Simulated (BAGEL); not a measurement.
**CASPT2(10,8)/6-31G(d) (density fitting with qzvpp-jkfit, spherical functions) run of NO+ (nitrosonium)**

Aim: the vertical singlet–triplet gap of NO+ (nitrosonium) at CASPT2(10,8)/6-31G* (density fitting with qzvpp-jkfit, spherical functions), from 2 runs. 

The results are computed with BAGEL 1.2.2.

### Step 1. The structure to begin with

NO+ has 2 atoms, charge +1, and is taken as a singlet. SMILES: `N#[O+]`. The bond length is the measured one.

Bond lengths: N1–O2 1.063 Å.

### Step 2. A single-point energy at CASPT2(10,8)/6-31G(d) (density fitting with qzvpp-jkfit, spherical functions)

calc.json

```json
{ "bagel": [

{
  "title": "molecule",
  "basis": "6-31gs.json",
  "df_basis": "qzvpp-jkfit",
  "angstrom": true,
  "geometry": [
    { "atom": "N", "xyz": [    0.000000,    0.000000,    0.000000 ] },
    { "atom": "O", "xyz": [    0.000000,    0.000000,    1.063220 ] }
  ]
},
{
  "title": "hf",
  "charge": 1
},
{
  "title": "casscf",
  "nstate": 1,
  "nact": 8,
  "nclosed": 2,
  "charge": 1,
  "maxiter": 200,
  "natocc": true
},
{
  "title": "print",
  "file": "orbitals.molden",
  "orbitals": true
},
{
  "title": "smith",
  "method": "caspt2",
  "ms": true,
  "xms": true,
  "sssr": true,
  "shift": 0.0,
  "ncore": 2
}

]}
```

The basis set 6-31G* is read from a file made from the Basis Set Exchange's data (not shown).

Run with:

```
$ BAGEL_NUM_THREADS=1 BAGEL calc.json > calc.out
```

Log:

```text
* using 1 threads per process

  ===============================================================
  ===============================================================

  *** Geometry ***

  { "atom" : "N", "xyz" : [      0.000000,      0.000000,      0.000000 ] },
  { "atom" : "O", "xyz" : [      0.000000,      0.000000,      2.009195 ] },

  Number of auxiliary basis functions:      154

  Since a DF basis is specified, we compute 2- and 3-index integrals:
    o Being stored without compression. Storage requirement is 0.001 GB

  Number of basis functions:       28
  Number of electrons      :       15

    * METHOD: MOLECULE                             0.02

  *** RHF ***

  === Nuclear Repulsion ===
    27.8718645224

      * DIIS with orbital gradients will be used.

  === RHF iteration (6-31gs.json) ===
      0       -128.86610097          0.02903369           0.00
      1       -128.88924495          0.02049200           0.00
      2       -128.90568024          0.00504083           0.00
      3       -128.90686446          0.00057195           0.00
      4       -128.90689133          0.00004025           0.00
      5       -128.90689145          0.00000986           0.00
      6       -128.90689146          0.00000187           0.00
      7       -128.90689146          0.00000030           0.00
      8       -128.90689146          0.00000010           0.00
      9       -128.90689146          0.00000002           0.00
     10       -128.90689146          0.00000000           0.00
    * SCF iteration converged.

    * Permanent dipole moment:
           (   -0.000000,     0.000000,     0.279702) a.u.

    * METHOD: HF                                   0.03

  ---------------------------
      CASSCF calculation
  ---------------------------

    * nstate   :      1
    * nclosed  :      2
    * nact     :      8
    * nvirt    :     18
  === CASSCF iteration (6-31gs.json) ===

    * Using the second-order algorithm

      0  0      -129.00696218     1.45e-02      0.02

      1  0      -129.06035744     5.50e-03      0.03

      2  0      -129.08159859     1.92e-03      0.03

      3  0      -129.08324263     6.36e-04      0.03

      4  0      -129.08334384     1.99e-04      0.03

      5  0      -129.08335139     5.86e-05      0.03

      6  0      -129.08335199     1.70e-05      0.03

      7  0      -129.08335204     4.90e-06      0.03

      8  0      -129.08335204     1.41e-06      0.03

      9  0      -129.08335204     4.06e-07      0.03

     10  0      -129.08335204     1.17e-07      0.03

     11  0      -129.08335204     3.37e-08      0.03

     12  0      -129.08335204     9.74e-09      0.03

    * Second-order optimization converged. *

     guess   0:   closed 11111...             open ........

  === FCI iteration ===

      0  0      -128.90303239     1.25e-02      0.00
      1  0      -129.05998784     5.02e-03      0.00
      2  0      -129.07988732     1.88e-03      0.00
      3  0      -129.08288280     6.77e-04      0.00
      4  0      -129.08331408     2.07e-04      0.00
      5  0      -129.08334989     4.60e-05      0.00
      6  0      -129.08335188     1.20e-05      0.00
      7  0      -129.08335202     4.40e-06      0.00
      8  0      -129.08335204     1.52e-06      0.00
      9  0      -129.08335204     5.54e-07      0.00
     10  0      -129.08335204     1.92e-07      0.00
     11  0      -129.08335204     4.94e-08      0.00
     12  0      -129.08335204     1.53e-08      0.00
     13  0      -129.08335204     3.94e-09      0.00
     14  0      -129.08335204     1.04e-09      0.00
     15  0      -129.08335204     2.60e-10      0.00
     16  0 *    -129.08335204     5.89e-11      0.00

     * ci vector, state   0, <S^2> = -0.0000
       22222...     0.9610668426
       2222.2..    -0.1207403942
       222.2.2.    -0.1207403942
       222baba.    -0.0799886598
       222abab.    -0.0799886598
       2.222.2.    -0.0515402468
       2.2222..    -0.0515402468
       222aabb.    -0.0512291035
       222bbaa.    -0.0512291035

    * METHOD: CASSCF                               0.38

    * METHOD: PRINT                                0.00

  === SMITH program ===

    * freezing 2 orbitals

    * Approximate memory requirement for SMITH calulation per MPI process:
      o Storage requirement for T-amplitude, lambda, and residual is 0.00 GB
      o Storage requirement for MO integrals is 0.00 GB
    * Calculating and saving rdm4f

    * Zeroth order energy : state  0      -13.6569033098

    * CASPT2 iteration is performed using redundant basis

      ---- iteration ----

        0    -0.14296839     0.01076883      0.09
        1    -0.14369631     0.00073995      0.10
        2    -0.14370167     0.00006068      0.10
        3    -0.14370170     0.00000577      0.10
        4    -0.14370170     0.00000045      0.10

      -------------------

    * CASPT2 energy : state  0     -129.2270537455
        reference weight              0.9664524721

    * METHOD: SMITH                                1.27

  ===============================================================
```

It took 1.9 s on 1 thread of Arm Neoverse V2, shared host; peak memory 0.2 GiB.

### Step 3. The triplet

caspt2.json

```json
{ "bagel" : [

{
  "title" : "molecule",
  "basis" : "6-31gs.json",
  "df_basis" : "qzvpp-jkfit",
  "angstrom" : true,
  "geometry" : [
    { "atom" : "N", "xyz" : [       0.000000,       0.000000,       0.000000 ] },
    { "atom" : "O", "xyz" : [       0.000000,       0.000000,       1.063220 ] }
  ]
},

{ "title" : "hf", "charge" : 1 },

{ "title" : "casscf", "nstate" : 1, "nact" : 8, "nclosed" : 2, "charge" : 1, "nspin" : 2, "maxiter" : 200, "natocc" : true },

{ "title" : "print", "file" : "orbitals.molden", "orbitals" : true },

{ "title" : "smith", "method" : "caspt2", "ms" : true, "xms" : true, "sssr" : true, "shift" : 0.0, "ncore" : 2 }

]}
```

The basis set 6-31G* is read from a file made from the Basis Set Exchange's data (not shown).

Run with:

```
$ BAGEL_NUM_THREADS=1 BAGEL caspt2.json > caspt2.out
```

Log:

```text
* using 1 threads per process

  ===============================================================
  ===============================================================

  *** Geometry ***

  { "atom" : "N", "xyz" : [      0.000000,      0.000000,      0.000000 ] },
  { "atom" : "O", "xyz" : [      0.000000,      0.000000,      2.009195 ] },

  Number of auxiliary basis functions:      154

  Since a DF basis is specified, we compute 2- and 3-index integrals:
    o Being stored without compression. Storage requirement is 0.001 GB

  Number of basis functions:       28
  Number of electrons      :       15

    * METHOD: MOLECULE                             0.02

  *** RHF ***

  === Nuclear Repulsion ===
    27.8718645224

      * DIIS with orbital gradients will be used.

  === RHF iteration (6-31gs.json) ===
      0       -128.86610097          0.02903369           0.00
      1       -128.88924495          0.02049200           0.00
      2       -128.90568024          0.00504083           0.00
      3       -128.90686446          0.00057195           0.00
      4       -128.90689133          0.00004025           0.00
      5       -128.90689145          0.00000986           0.00
      6       -128.90689146          0.00000187           0.00
      7       -128.90689146          0.00000030           0.00
      8       -128.90689146          0.00000010           0.00
      9       -128.90689146          0.00000002           0.00
     10       -128.90689146          0.00000000           0.00
    * SCF iteration converged.

    * Permanent dipole moment:
           (   -0.000000,     0.000000,     0.279702) a.u.

    * METHOD: HF                                   0.03

  ---------------------------
      CASSCF calculation
  ---------------------------

    * nstate   :      1
    * nclosed  :      2
    * nact     :      8
    * nvirt    :     18
  === CASSCF iteration (6-31gs.json) ===

    * Using the second-order algorithm

      0  0      -128.69909795     3.37e-02      0.01

      1  0      -128.75001265     4.35e-03      0.02

      2  0      -128.77227057     2.11e-03      0.02

      3  0      -128.77445314     5.67e-04      0.02

      4  0      -128.77456301     1.51e-04      0.02

      5  0      -128.77457021     3.99e-05      0.02

      6  0      -128.77457073     1.07e-05      0.02

      7  0      -128.77457076     2.90e-06      0.02

      8  0      -128.77457077     7.98e-07      0.02

      9  0      -128.77457077     2.22e-07      0.02

     10  0      -128.77457077     6.21e-08      0.02

     11  0      -128.77457077     1.75e-08      0.02

     12  0      -128.77457077     4.98e-09      0.02

    * Second-order optimization converged. *

     guess   0:   closed 1111....             open ....11..

  === FCI iteration ===

      0  0      -128.63843083     1.26e-02      0.00
      1  0      -128.75912411     4.78e-03      0.00
      2  0      -128.77184713     1.97e-03      0.00
      3  0      -128.77424551     5.71e-04      0.00
      4  0      -128.77451423     2.08e-04      0.00
      5  0      -128.77455189     1.02e-04      0.00
      6  0      -128.77456515     6.75e-05      0.00
      7  0      -128.77456980     3.29e-05      0.00
      8  0      -128.77457067     1.11e-05      0.00
      9  0      -128.77457076     2.89e-06      0.00
     10  0      -128.77457077     1.01e-06      0.00
     11  0      -128.77457077     3.96e-07      0.00
     12  0      -128.77457077     1.28e-07      0.00
     13  0      -128.77457077     3.91e-08      0.00
     14  0      -128.77457077     1.11e-08      0.00
     15  0      -128.77457077     3.32e-09      0.00
     16  0      -128.77457077     9.01e-10      0.00
     17  0      -128.77457077     2.49e-10      0.00
     18  0 *    -128.77457077     7.64e-11      0.00

     * ci vector, state   0, <S^2> = 2.0000
       2222aa..    -0.9612386761
       222.aa2.     0.1430410706
       2a2b2aa.    -0.0921516572
       22aba2a.    -0.0825218303
       222aaba.     0.0679317149
       2a2a2ab.     0.0673289584

    * METHOD: CASSCF                               0.30

    * METHOD: PRINT                                0.00

  === SMITH program ===

    * freezing 2 orbitals

    * Approximate memory requirement for SMITH calulation per MPI process:
      o Storage requirement for T-amplitude, lambda, and residual is 0.00 GB
      o Storage requirement for MO integrals is 0.00 GB
    * Calculating and saving rdm4f

    * Zeroth order energy : state  0      -12.4633236058

    * CASPT2 iteration is performed using redundant basis

      ---- iteration ----

        0    -0.16403129     0.00928065      0.05
        1    -0.16461410     0.00055751      0.05
        2    -0.16461821     0.00004307      0.05
        3    -0.16461823     0.00000355      0.05
        4    -0.16461823     0.00000031      0.05

      -------------------

    * CASPT2 energy : state  0     -128.9391889971
        reference weight              0.9572656310

    * METHOD: SMITH                                0.95

  ===============================================================
```

Run time: 1.4 s. Hardware: 1 thread of Arm Neoverse V2, shared host; peak memory 0.14 GiB.

### Step 4. Summary of results

At CASPT2(10,8)/6-31G* (density fitting with qzvpp-jkfit, spherical functions), 2 core orbitals frozen:

| quantity | value |
| --- | --- |
| singlet: total energy | -129.22705 Eh |
| triplet: total energy | -128.93919 Eh |
| vertical energy of the triplet above the singlet | 7.833 eV |

**Reading.** At this shape the triplet lies 7.83 eV (181 kcal/mol) above the singlet.
